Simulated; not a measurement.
# One shape, several levels: doublet SiS+

Wanted: a comparison of 6 runs (UB2PLYP/STO-3G, UHSE06/STO-3G, UPBE0/STO-3G, RPA@PBE/STO-3G, UCCSDT/STO-3G, UCCSD(T)/STO-3G) of doublet SiS+. 

The results are computed with an electronic-structure code.

48 further runs of the same task are left out: 13 that didn't finish, 35 set aside as unsound or not needed.

**1. The molecule**

SiS+ has 2 atoms, charge +1, and is taken as a doublet. SMILES of the parent species: `[Si-]#[S+]`. The bond length is the one measured for the parent species. That shape belongs to the parent species and isn't relaxed for this state.

Bond lengths: Si1–S2 1.929 Å.

**2. A single-point energy at UB2PLYP/STO-3G (run 1)**

File run.yaml:

```yaml
basis:
  gaussian: {orbitals: STO-3G}
crystal:
  periodic: [false, false, false]
  atoms:
    - {symbol: Si, position_ang: [0.000000, 0.000000, 0.000000]}
    - {symbol: S, position_ang: [0.000000, 0.000000, 1.929321]}
total_charge: 1
magnetization: {spin_polarized: true, initial_magnetization: 1}
hamiltonian: {xc: {name: B2PLYP}}
correlation: {frozen_orbitals: {S: 5, Si: 5}}
accuracy: high
```

Run with:

```
$ dft run run.yaml --threads 1 --pin off --max-ram 2610MiB --events-out events.jsonl --progress --plain --runs-dir runs
```

Output:

```text
Warning: RAYON_NUM_THREADS=1 ignored (pool sized by the plan → 1); use --threads N
Functional definition: B2PLYP
  name "B2PLYP"
  parameter a = 0.53
  parameter c = 0.27
  exchange = (1 - a)*b88_x + a*exact_x
  correlation = (1 - c)*lyp_c + c*(mp2_os + mp2_ss)
299 factors; integrals over basis functions are off by at most 1.2e-8 eV
mean field evaluation 1: about -18477.5019 eV, gradient 2.6e1 eV
mean field evaluation 2: about -18477.5037 eV, gradient 2.6e1 eV
mean field evaluation 4: about -18484.9448 eV, gradient 3.7e0 eV
mean field evaluation 8: about -18485.0712 eV, gradient 5.1e-2 eV
mean field evaluation 16: about -18485.0713 eV, gradient 1.8e-4 eV
mean field evaluation 32: about -18485.2975 eV, gradient 1.1e0 eV
mean field evaluation 64: about -18485.3401 eV, gradient 4.4e-2 eV
mean field evaluation 96: about -18485.1965 eV, gradient 3.6e0 eV
mean field -18485.34059941 eV, -679.3237372145 hartree, gradient 5.3e-9 eV, S^2 0.756702; 6 other end points of the search recorded, 0 dependent functions left out
10 core orbitals not correlated: weight in the atoms' cores, before any rotation towards them, 1.000 or more for the frozen orbitals, at most 0.000 for the correlated occupied ones
reference -18485.34061388 eV, -679.3237377464 hartree; 5, 4 occupied and 3, 4 virtual orbitals, 299 factors
second order -2.13172642 eV of doubles, -0.00000000 eV of singles
Total energy: -18485.91618002 eV, -679.3448894117 hartree
```

It took 7.8 s on 1 thread of Arm Neoverse N1, shared host; peak memory 0.11 GiB.

**3. A single-point energy at UHSE06/STO-3G (run 2)**

File input.yaml:

```yaml
crystal:
  periodic: [false, false, false]
  atoms:
    - symbol: Si
      position_ang: [0.000000, 0.000000, 0.000000]
    - symbol: S
      position_ang: [0.000000, 0.000000, 1.929321]
basis:
  gaussian:
    orbitals: STO-3G
total_charge: 1
magnetization:
  spin_polarized: true
  initial_magnetization: 1
hamiltonian:
  xc: hse06
accuracy: high
```

Run with:

```
$ dft run input.yaml --threads 1 --pin off --max-ram 2610MiB --events-out events.jsonl --progress --plain --runs-dir runs
```

Output:

```text
Warning: RAYON_NUM_THREADS=1 ignored (pool sized by the plan → 1); use --threads N
Functional definition: HSE06
  name "HSE06"
  parameter a = 0.25
  parameter omega = 0.11/bohr
  exchange = pbe_x - a*pbe_x_sr(omega) + a*exact_x_sr(omega)
  correlation = pbe_c
299 factors; integrals over basis functions are off by at most 1.2e-8 eV
50 factors; integrals over basis functions are off by at most 8.2e-10 eV
mean field evaluation 1: about -18478.1460 eV, gradient 2.7e1 eV
mean field evaluation 2: about -18398.8329 eV, gradient 8.1e1 eV
mean field evaluation 4: about -18486.3472 eV, gradient 2.6e0 eV
mean field evaluation 8: about -18486.3884 eV, gradient 1.1e-1 eV
mean field evaluation 16: about -18486.3885 eV, gradient 1.0e-6 eV
mean field evaluation 32: about -18486.3013 eV, gradient 4.9e-1 eV
mean field -18486.38850299 eV, -679.3622469609 hartree, gradient 1.5e-8 eV, S^2 0.758913; 6 other end points of the search recorded, 0 dependent functions left out
reference -18486.38850441 eV, -679.3622470128 hartree; 15, 14 occupied and 3, 4 virtual orbitals, 299 factors
Total energy: -18486.38850441 eV, -679.3622470128 hartree
```

Run time: 5.7 s. Hardware: 1 thread of Arm Neoverse N1, shared host; peak memory 0.11 GiB.

Runs 3 to 4 aren't shown in full; the table further down has their settings and results.

**4. The energy at UCCSDT/STO-3G (run 5)**

File job.yaml:

```yaml
crystal:
  periodic: [false, false, false]
  atoms:
    - {symbol: Si, position_ang: [0.000000, 0.000000, 0.000000]}
    - {symbol: S, position_ang: [0.000000, 0.000000, 1.929321]}
basis:
  gaussian: {orbitals: STO-3G}
total_charge: 1
magnetization: {spin_polarized: true, initial_magnetization: 1}
correlation: {method: ccsdt, frozen_orbitals: {S: 5, Si: 5}}
accuracy: high
scf: {omitted_lower_state_checks: [cluster_reference, increment]}
```

Run with:

```
$ dft run job.yaml --threads 1 --pin off --max-ram 2610MiB --events-out events.jsonl --progress --plain --runs-dir runs
```

Output:

```text
Warning: RAYON_NUM_THREADS=1 ignored (pool sized by the plan → 1); use --threads N
[... 19 lines left out ...]
10 core orbitals not correlated: weight in the atoms' cores, before any rotation towards them, 1.000 or more for the frozen orbitals, at most 0.000 for the correlated occupied ones
[... 54 lines left out ...]
Total energy: -18466.10823063 eV, -678.6169606980 hartree
Checks for a lower state left out: cluster_reference, increment
```

It took 3.9 s on 1 thread of Arm Neoverse N1, shared host.

**5. The energy at UCCSD(T)/STO-3G (run 6)**

File molecule.yaml:

```yaml
basis:
  gaussian: {orbitals: STO-3G}
crystal:
  periodic: [false, false, false]
  atoms:
    - symbol: Si
      position_ang: [0.000000, 0.000000, 0.000000]
    - symbol: S
      position_ang: [0.000000, 0.000000, 1.929321]
total_charge: 1
magnetization: {spin_polarized: true, initial_magnetization: 1}
correlation: {method: ccsd_t, frozen_orbitals: {S: 5, Si: 5}}
accuracy: high
scf: {omitted_lower_state_checks: [cluster_reference, increment]}
```

Run with:

```
$ dft run molecule.yaml --threads 1 --pin off --max-ram 2610MiB --events-out events.jsonl --progress --plain --runs-dir runs
```

Output (excerpt; [...] marks lines left out):

```text
Warning: RAYON_NUM_THREADS=1 ignored (pool sized by the plan → 1); use --threads N
Functional definition: HF
  name "HF"
[...]
299 factors; integrals over basis functions are off by at most 1.2e-8 eV
[...]
mean field -18464.14494470 eV, -678.5448112707 hartree, gradient 5.5e-8 eV, S^2 0.809179; 19 other end points of the search recorded, 0 dependent functions left out
10 core orbitals not correlated: weight in the atoms' cores, before any rotation towards them, 1.000 or more for the frozen orbitals, at most 0.000 for the correlated occupied ones
reference -18464.14494470 eV, -678.5448112707 hartree; 5, 4 occupied and 3, 4 virtual orbitals, 299 factors
second order -1.37076111 eV of doubles, -0.00000000 eV of singles
cycle   1  -1.54857693 eV  change   -1.8e-1 eV  update   9.7e-2
[...]
cycle  33  -1.81858644 eV  change   4.8e-11 eV  update   1.0e-9
perturbative correction -0.11762284 eV, -0.0043225597 hartree
Total energy: -18466.08115398 eV, -678.6159656494 hartree
Checks for a lower state left out: cluster_reference, increment
```

It took 2.8 s on 1 thread of Arm Neoverse N1, shared host.

**6. Overview of the runs**

| run | level | frozen core orbitals | energy (Eh) | ⟨S²⟩ | wall time |
| --- | --- | --- | --- | --- | --- |
| 1 | UB2PLYP/STO-3G | 10 | -679.344889 | 0.757 | 7.8 s |
| 2 | UHSE06/STO-3G | – | -679.362247 | 0.759 | 5.7 s |
| 3 | UPBE0/STO-3G | – | -679.374347 | 0.759 | 2.2 s |
| 4 | RPA@PBE/STO-3G | 10 | -678.672971 | 0.755 | 4.5 s |
| 5 | UCCSDT/STO-3G | 10 | -678.616961 | 0.809 | 3.9 s |
| 6 | UCCSD(T)/STO-3G | 10 | -678.615966 | 0.809 | 2.8 s |

**7. Results**

```
                                           quantity          value
                                run 6: total energy  -678.61597 Eh
run 6: correlation energy (10 core orbitals frozen)      -71.2 mEh
                              run 6: (T) correction      -4.32 mEh
           run 6: ⟨S²⟩ of the reference determinant          0.809
                               run 6: T1 diagnostic          0.058
```

Totals of different functionals can't be ranked against each other. In runs 1, 2, 3, 4, 5, 6 the basis is minimal, so the values are rough. All runs together took 27 s, the longest 7.8 s.
